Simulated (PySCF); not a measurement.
`C[S@+]1CC[C@H]1F`, [C4H8FS]+, charge +1

Geometry (Å), atoms numbered from 1 in this order:
```xyz
14

C     1.8179   -0.6679   -0.4546
S     0.7797   -0.0992    0.9084
C    -0.8520   -0.8668    0.5316
C    -1.4723    0.4462    0.0427
C    -0.1955    1.2880    0.0821
F    -0.2497    2.3697    0.8627
H     2.1718   -1.6670   -0.2104
H     2.6748   -0.0016   -0.5231
H     1.2713   -0.6813   -1.3925
H    -1.3015   -1.2807    1.4312
H    -0.7603   -1.6465   -0.2196
H    -1.9279    0.3901   -0.9444
H    -2.2122    0.8444    0.7369
H     0.2554    1.5723   -0.8733
```

Total charge +1.

Method: TDDFT CAM-B3LYP/aug-cc-pVDZ circular dichroism and optical rotation, one conformer, gas phase (PySCF). Geometry: GFN2-xTB.

Task: Assign R or S to each stereocentre.

Result: S2 R, C5 S.

Task: Which excitations and rotatory strengths does the calculation give?

Result: Rotatory strengths R in 10⁻⁴⁰ esu² cm², velocity form and length form (origin at the centre of mass); f in length form.
| state | E (eV) | λ (nm) | f | R (velocity) | R (length) | main |
| --- | --- | --- | --- | --- | --- | --- |
| 1 | 6.69 | 185 | 0.046 | +44.8 | +44.9 | HOMO→LUMO 0.92 |
| 2 | 7.33 | 169 | 0.0007 | +0.5 | +0.5 | HOMO−1→LUMO 0.88 |
| 3 | 7.63 | 163 | 0.007 | +3.2 | +3.1 | HOMO→LUMO+1 0.81, HOMO−2→LUMO 0.10 |
| 4 | 8.04 | 154 | 0.023 | -16.6 | -16.1 | HOMO−2→LUMO 0.69, HOMO−3→LUMO 0.09 |
| 5 | 8.28 | 150 | 0.029 | -12.3 | -12.4 | HOMO−3→LUMO 0.76, HOMO−1→LUMO+1 0.10 |
| 6 | 8.53 | 145 | 0.011 | -28.6 | -30.3 | HOMO−1→LUMO+1 0.67 |
| 7 | 8.81 | 141 | 0.033 | -6.5 | -6.4 | HOMO→LUMO+2 0.57, HOMO→LUMO+3 0.19 |
| 8 | 9.00 | 138 | 0.019 | +25.6 | +24.6 | HOMO−4→LUMO 0.47, HOMO−2→LUMO+1 0.25 |
| 9 | 9.22 | 134 | 0.053 | +32.6 | +32.3 | HOMO−1→LUMO+2 0.25, HOMO−2→LUMO+1 0.23 |
| 10 | 9.35 | 133 | 0.098 | -72.7 | -72.2 | HOMO−2→LUMO+1 0.30, HOMO−1→LUMO+2 0.29 |
| 11 | 9.42 | 132 | 0.0003 | +0.3 | -0.1 | HOMO−3→LUMO+1 0.77 |
| 12 | 9.53 | 130 | 0.014 | +2.9 | +3.0 | HOMO→LUMO+3 0.40, HOMO→LUMO+4 0.24 |
| 13 | 9.71 | 128 | 0.029 | +11.1 | +11.4 | HOMO→LUMO+4 0.46, HOMO→LUMO+3 0.22 |
| 14 | 9.85 | 126 | 0.033 | +20.6 | +20.9 | HOMO−5→LUMO 0.78 |
| 15 | 10.00 | 124 | 0.015 | +4.6 | +5.2 | HOMO−1→LUMO+4 0.19, HOMO−1→LUMO+2 0.18 |
| 16 | 10.12 | 123 | 0.012 | -4.9 | -4.9 | HOMO−2→LUMO+2 0.42, HOMO−1→LUMO+4 0.17 |

For state 11 the two forms differ in sign, so the sign of R isn't settled.

Among the states computed, the strongest CD band (largest |R|) is state 10. The largest dissymmetry factor in size, g = 4R/(D+G), with D and G the electric and magnetic dipole strengths, is -0.032 for state 6 (velocity form, f = 0.012), among bands with |R| over 0.5. The mirror image has the same energies and oscillator strengths and all R with the opposite sign.

Time and hardware: the PySCF run behind this (14 atoms in its input) took 68 s of wall time on one thread of Intel Xeon Platinum 8488C, with a peak memory of 0.91 GiB. The host was shared, so the time is rough.
